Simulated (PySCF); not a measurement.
The gradient vanishes at this geometry of C2H6S, reached from a flat 2D drawing of ethanethiol that stayed planar by symmetry, here in pieces CH3S + CH3 (point group Cs).

```xyz
9

C     -1.8412     0.4445     0.0000
C      0.8907    -0.4812     0.0000
S      2.5364    -0.9445     0.0000
H     -2.8985     0.7130     0.0000
H     -1.1057     1.2408     0.0000
H     -1.5646    -0.6008     0.0000
H      0.1692    -1.2907     0.0000
H      0.5917     0.5573     0.0000
H      3.0898     0.2914     0.0000
```
Charge 0, spin multiplicity 1.

Question: A frequency calculation with B3LYP-D3(BJ)/def2-SVP, restricted, density fitting (PySCF 2.14.0) follows. What does it show?

Answer: Saddle of order 2, 410i, 166i cm⁻¹. Vibrational wavenumbers (cm⁻¹): 410i, 166i, 67, 211, 231, 260, 324, 416, 549, 817, 893, 1082, 1340, 1411, 1417, 2663, 3141, 3246, 3318, 3392, 3417. The lowest imaginary mode moves mainly H6, H8, H4, H5. Stepping along it and relaxing lowers the energy by 117.4 kcal/mol: it rearranges (formed C1–C2), SMILES CCS, and the point group is then C1 (minimum). At the saddle the restricted solution fails the external stability test, although an unrestricted run returned to the same energy with ⟨S²⟩ = 0; the wavenumbers and the energy drop are those of the restricted surface. Grid noise in these wavenumbers is a few cm⁻¹.
